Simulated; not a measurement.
`C=CSCC`. Charge 0, multiplicity 1.

```xyz
13

C    -1.920    0.130    0.278
C    -1.199   -0.286    1.315
S     0.435   -0.872    1.371
C     0.993   -0.708   -0.334
C     1.358    0.709   -0.734
H    -2.944    0.447    0.428
H    -1.537    0.170   -0.734
H    -1.638   -0.299    2.309
H     0.226   -1.135   -0.986
H     1.863   -1.367   -0.398
H     2.178    1.084   -0.120
H     1.672    0.741   -1.781
H     0.512    1.387   -0.612
```

Q: Give the diagnostics of a CCSD(T)/def2-TZVPP run (frozen core, the Gaussian-basis code of the program). (Best estimate.)

A: The calculation gave: T1 = 0.0112, largest single amplitude 0.013, largest double 0.029, (T) share of the correlation energy 4.3 %, 9 CCSD cycles. The RHF solution is stable towards an unrestricted one. T1 lies under the customary mark of 0.02 for closed shells.
